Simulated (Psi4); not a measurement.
# B3LYP/def2-SVP run of C2Cl4 (tetrachloroethylene)

What is the vertical singlet–triplet gap of C2Cl4 (tetrachloroethylene) at B3LYP/def2-SVP? 

The results are computed with Psi4 1.11.

2 further runs of the same task are left out: 2 set aside as unsound or not needed. Runs told in other sessions of the task aren't counted.

### 1 Starting point

C2Cl4: 6 atoms, total charge 0, spin state singlet. SMILES: `ClC(Cl)=C(Cl)Cl`. Geometry: relaxed at PBE0-D4/def2-TZVP.

Bond lengths: Cl1–C2 1.703 Å, C2–Cl3 1.703 Å, C2–C4 1.339 Å, C4–Cl5 1.703 Å, C4–Cl6 1.703 Å. Angles: Cl1–C2–Cl3 115.6°, Cl1–C2–C4 122.2°, Cl3–C2–C4 122.2°, C2–C4–Cl5 122.2°, C2–C4–Cl6 122.2°, Cl5–C4–Cl6 115.6°.

### 2 Energy and gradient at B3LYP/def2-SVP

Input file job.json:

```json
{
  "schema_name": "qcschema_input",
  "schema_version": 1,
  "molecule": {
    "schema_name": "qcschema_molecule",
    "schema_version": 2,
    "symbols": ["Cl", "C", "Cl", "C", "Cl", "Cl"],
    "geometry": [-1.3393056, -3.80821388, 0.05149504, -1.10985505, -0.59830619, 0.10385935, -3.889491, 0.9894228, 0.43788734, 1.10985505, 0.59830619, -0.10387825, 3.889491, -0.9894228, -0.43788734, 1.3393056, 3.80819498, -0.05149504],
    "molecular_charge": 0,
    "molecular_multiplicity": 1,
    "fix_symmetry": "c1"
  },
  "driver": "gradient",
  "model": {
    "method": "b3lyp",
    "basis": "def2-SVP"
  },
  "keywords": {
    "reference": "rks",
    "puream": true,
    "e_convergence": 1e-09,
    "d_convergence": 1e-08,
    "scf_type": "pk",
    "dft_radial_points": 99,
    "dft_spherical_points": 590,
    "scf_properties": ["WIBERG_LOWDIN_INDICES", "LOWDIN_CHARGES", "MAYER_INDICES"]
  }
}
```

On the command line:

```console
$ psi4 --qcschema job.json -n 1 --memory 2200MB
```

stdout, cut to the lines that bear on the results:

```text
[...]
  Running in c1 symmetry.
[...]
  Nuclear repulsion =  496.558399083261349
[...]
  Multiplicity = 1
[...]
  Nalpha       = 40
  Nbeta        = 40
[...]
    Number of basis functions: 100
[...]
   @RKS iter   1: -1916.28761595909828    3.94166e-01   4.21118e-03 ADIIS/DIIS
[...]
   @RKS iter  11: -1916.37838314667601    9.09495e-13   4.83504e-10 DIIS
[...]
    Orbital Energies [Eh]
    ---------------------
    Doubly Occupied:
       1A   -101.533478     2A   -101.533465     3A   -101.533436
       4A   -101.533378     5A    -10.306798     6A    -10.306084
       7A     -9.489109     8A     -9.489094     9A     -9.489071
      10A     -9.489036    11A     -7.258448    12A     -7.258440
      13A     -7.258434    14A     -7.258414    15A     -7.247820
      16A     -7.247819    17A     -7.247812    18A     -7.247809
      19A     -7.247424    20A     -7.247409    21A     -7.247392
      22A     -7.247381    23A     -0.963914    24A     -0.910786
      25A     -0.867884    26A     -0.842594    27A     -0.726246
      28A     -0.563712    29A     -0.514614    30A     -0.511939
      31A     -0.455087    32A     -0.442283    33A     -0.384413
      34A     -0.361830    35A     -0.350450    36A     -0.347478
[...]
  @RKS Final Energy: -1916.37838314667601
   => Energetics <=
    Nuclear Repulsion Energy =            496.5583990832613495
    One-Electron Energy =               -3632.4898975018345482
    Two-Electron Energy =                1319.3765580470303576
    DFT Exchange-Correlation Energy =     -99.8234427751333300
    Empirical Dispersion Energy =           0.0000000000000000
    VV10 Nonlocal Energy =                  0.0000000000000000
    Total Energy =                      -1916.3783831466760148
[...]
 Multipole Moments:
 ------------------------------------------------------------------------------------
     Multipole            Electronic (a.u.)      Nuclear  (a.u.)        Total (a.u.)
 ------------------------------------------------------------------------------------
 L = 1.  Multiply by 2.5417464519 to convert [e a0] to [Debye]
 Dipole X            :          0.0000040           -0.0000000            0.0000040
 Dipole Y            :          0.0000112            0.0000013            0.0000125
 Dipole Z            :          0.0000036           -0.0000027            0.0000009
 Magnitude           :                                                    0.0000132
[...]
  -Total Gradient:
     Atom            X                  Y                   Z
    ------   -----------------  -----------------  -----------------
       1        0.001081651059     0.015001638156     0.000244094050
       2        0.003319909006     0.001792719698    -0.000311616368
       3        0.012997602091    -0.007413709432    -0.001561310811
       4       -0.003318787833    -0.001788273511     0.000311112600
       5       -0.012998347940     0.007414523307     0.001561654092
       6       -0.001082026337    -0.015006898279    -0.000243931665
[...]
```

The result, in JSON:

```text
{
 "driver": "gradient",
 "model": {
  "method": "b3lyp",
  "basis": "def2-SVP"
 },
 "success": true,
 "return_result": [0.0010816510585294273, 0.015001638155869718, 0.00024409404979647232, 0.0033199090063840975, 0.0017927196980131732, -0.0003116163682737299, 0.012997602090757898, -0.0074137094316330115, -0.001561310810735187, -0.0033187878332468224, -0.0017882735113380205, 0.00031111259988716305, -0.012998347940168381, 0.007414523307255547, 0.001561654092269129, -0.0010820263369994698, -0.015006898278663833, -0.00024393166537949778],
 "properties": {
  "calcinfo_nbasis": 100,
  "calcinfo_nmo": 100,
  "calcinfo_nalpha": 40,
  "calcinfo_nbeta": 40,
  "calcinfo_natom": 6,
  "nuclear_repulsion_energy": 496.55839908326135,
  "return_energy": -1916.378383146676,
  "return_gradient": [0.0010816510585294273, 0.015001638155869718, 0.00024409404979647232, 0.0033199090063840975, 0.0017927196980131732, -0.0003116163682737299, 0.012997602090757898, -0.0074137094316330115, -0.001561310810735187, -0.0033187878332468224, -0.0017882735113380205, 0.00031111259988716305, -0.012998347940168381, 0.007414523307255547, 0.001561654092269129, -0.0010820263369994698, -0.015006898278663833, -0.00024393166537949778],
  "scf_one_electron_energy": -3632.4898975018345,
  "scf_two_electron_energy": 1319.3765580470304,
  "scf_xc_energy": -99.82344277513333,
  "scf_dipole_moment": [4.034718075418553e-06, 1.2511695357098063e-05, 8.899412270585438e-07],
  "scf_total_energy": -1916.378383146676,
  "scf_total_gradient": [0.0010816510585294273, 0.015001638155869718, 0.00024409404979647232, 0.0033199090063840975, 0.0017927196980131732, -0.0003116163682737299, 0.012997602090757898, -0.0074137094316330115, -0.001561310810735187, -0.0033187878332468224, -0.0017882735113380205, 0.00031111259988716305, -0.012998347940168381, 0.007414523307255547, 0.001561654092269129, -0.0010820263369994698, -0.015006898278663833, -0.00024393166537949778],
  "scf_iterations": 11
 }
}
```

Run time: 27 s. Hardware: 1 thread of Intel Xeon Platinum 8259CL at 2.50GHz (Skylake/Cascade Lake), shared host; peak memory 1.1 GiB.

### 3 The triplet

Edit job.json of step 2 so:

```diff
@@ -9,3 +9,3 @@
     "molecular_charge": 0,
-    "molecular_multiplicity": 1,
+    "molecular_multiplicity": 3,
     "fix_symmetry": "c1"
@@ -18,3 +18,3 @@
   "keywords": {
-    "reference": "rks",
+    "reference": "uks",
     "puream": true,
@@ -25,3 +25,4 @@
     "dft_spherical_points": 590,
-    "scf_properties": ["WIBERG_LOWDIN_INDICES", "LOWDIN_CHARGES", "MAYER_INDICES"]
+    "maxiter": 100,
+    "scf_properties": ["MAYER_INDICES", "LOWDIN_CHARGES", "MULLIKEN_CHARGES"]
   }
```

On the command line:

```console
$ psi4 --qcschema job.json -n 1 --memory 2200MB
```

stdout, cut to the lines that bear on the results:

```text
[...]
  Running in c1 symmetry.
[...]
  Nuclear repulsion =  496.558399083261349
[...]
  Multiplicity = 3
[...]
  Nalpha       = 41
  Nbeta        = 39
[...]
    Number of basis functions: 100
[...]
   @UKS iter   1: -1916.08040162168641    6.01380e-01   5.51363e-03 DIIS/ADIIS
[...]
   @UKS iter  12: -1916.24527096503994   -2.27374e-13   6.90183e-09 DIIS
[...]
   @S^2 Observed:                2.007570588E+00
[...]
  @UKS Final Energy: -1916.24527096503994
   => Energetics <=
    Nuclear Repulsion Energy =            496.5583990832613495
    One-Electron Energy =               -3632.4033329399735521
    Two-Electron Energy =                1319.4507380482077679
    DFT Exchange-Correlation Energy =     -99.8510751565356287
    Empirical Dispersion Energy =           0.0000000000000000
    VV10 Nonlocal Energy =                  0.0000000000000000
    Total Energy =                      -1916.2452709650399356
  UHF NO Occupations:
  HONO-2 :   39  A 1.9987955
  HONO-1 :   40  A 1.0000000
[...]
 Multipole Moments:
 ------------------------------------------------------------------------------------
     Multipole            Electronic (a.u.)      Nuclear  (a.u.)        Total (a.u.)
 ------------------------------------------------------------------------------------
 L = 1.  Multiply by 2.5417464519 to convert [e a0] to [Debye]
 Dipole X            :          0.0000011           -0.0000000            0.0000011
 Dipole Y            :          0.0000105            0.0000013            0.0000118
 Dipole Z            :          0.0000063           -0.0000027            0.0000036
 Magnitude           :                                                    0.0000124
[...]
  -Total Gradient:
     Atom            X                  Y                   Z
    ------   -----------------  -----------------  -----------------
       1       -0.002148108643     0.007659498701     0.000411596567
       2        0.159669361229     0.086077982461    -0.014941328005
       3        0.005139597337    -0.006048717033    -0.000692544951
       4       -0.159668221341    -0.086073827464     0.014941995233
       5       -0.005140424806     0.006049660421     0.000692321154
       6        0.002147796262    -0.007664597155    -0.000412038125
[...]
```

The result, in JSON:

```text
{
 "driver": "gradient",
 "model": {
  "method": "b3lyp",
  "basis": "def2-SVP"
 },
 "success": true,
 "return_result": [-0.0021481086431345, 0.007659498700681, 0.0004115965674026793, 0.15966936122910236, 0.08607798246054692, -0.014941328005491836, 0.0051395973369353365, -0.00604871703339413, -0.0006925449507303033, -0.15966822134058975, -0.0860738274640626, 0.014941995232650157, -0.005140424805623045, 0.006049660420776204, 0.0006923211535109636, 0.002147796261722363, -0.007664597154989294, -0.0004120381248863478],
 "properties": {
  "calcinfo_nbasis": 100,
  "calcinfo_nmo": 100,
  "calcinfo_nalpha": 41,
  "calcinfo_nbeta": 39,
  "calcinfo_natom": 6,
  "nuclear_repulsion_energy": 496.55839908326135,
  "return_energy": -1916.24527096504,
  "return_gradient": [-0.0021481086431345, 0.007659498700681, 0.0004115965674026793, 0.15966936122910236, 0.08607798246054692, -0.014941328005491836, 0.0051395973369353365, -0.00604871703339413, -0.0006925449507303033, -0.15966822134058975, -0.0860738274640626, 0.014941995232650157, -0.005140424805623045, 0.006049660420776204, 0.0006923211535109636, 0.002147796261722363, -0.007664597154989294, -0.0004120381248863478],
  "scf_one_electron_energy": -3632.4033329399736,
  "scf_two_electron_energy": 1319.4507380482078,
  "scf_xc_energy": -99.85107515653563,
  "scf_dipole_moment": [1.0698920398510836e-06, 1.17955778424772e-05, 3.622416709321563e-06],
  "scf_total_energy": -1916.24527096504,
  "scf_total_gradient": [-0.0021481086431345, 0.007659498700681, 0.0004115965674026793, 0.15966936122910236, 0.08607798246054692, -0.014941328005491836, 0.0051395973369353365, -0.00604871703339413, -0.0006925449507303033, -0.15966822134058975, -0.0860738274640626, 0.014941995232650157, -0.005140424805623045, 0.006049660420776204, 0.0006923211535109636, 0.002147796261722363, -0.007664597154989294, -0.0004120381248863478],
  "scf_iterations": 12
 }
}
```

Run time: 41 s. Hardware: 1 thread of Intel Xeon Platinum 8259CL at 2.50GHz (Skylake/Cascade Lake), shared host; peak memory 1.1 GiB.

### 4 Outcome

Level: B3LYP/def2-SVP.

| quantity | value |
| --- | --- |
| singlet: total energy | -1916.37838 Eh |
| singlet: dipole moment | 0.00 D |
| singlet: HOMO energy | -6.79 eV |
| singlet: LUMO energy | -0.84 eV |
| singlet: HOMO–LUMO gap | 5.95 eV |
| singlet: largest force on an atom | 0.774 eV/Å |
| triplet: total energy | -1916.24527 Eh |
| triplet: dipole moment | 0.00 D |
| triplet: HOMO energy (highest over α and β) | -3.26 eV |
| triplet: ⟨S²⟩ | 2.008 |
| triplet: largest force on an atom | 9.359 eV/Å |
| vertical energy of the triplet above the singlet | 3.622 eV |

**Reading.** At this shape the triplet lies 3.62 eV (349 kJ/mol) above the singlet. The largest force (singlet) is 0.77 eV/Å: the shape isn't a stationary point for this species at this level.
